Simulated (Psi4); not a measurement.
Pair of molecules, SMILES N with SMILES N (the first has 4 atoms); geometry from B3LYP-D3(BJ)/def2-TZVP, rigid monomers moved along the line of their centres of mass till H2···N5 is 3.13 Å.
(charge 0, multiplicity 1):
```xyz
8

N     -0.2029    -0.0362     0.2507
H      0.0198     0.1317     1.2308
H      0.6132    -0.4550    -0.1813
H     -0.3397     0.8660    -0.1911
N     -0.0676     0.0904     4.3609
H     -0.8901    -0.4998     4.3039
H      0.6321    -0.4111     4.8958
H     -0.3207     0.9176     4.8891
```

All values below come from SAPT0/jun-cc-pV(D+d)Z run with Psi4.

Which attractive term is largest, and how does the interaction split up?

electrostatics -6.9, exchange 1.2, induction -0.6, dispersion -1.0, total -7.3 kJ/mol; the largest attraction is electrostatics.
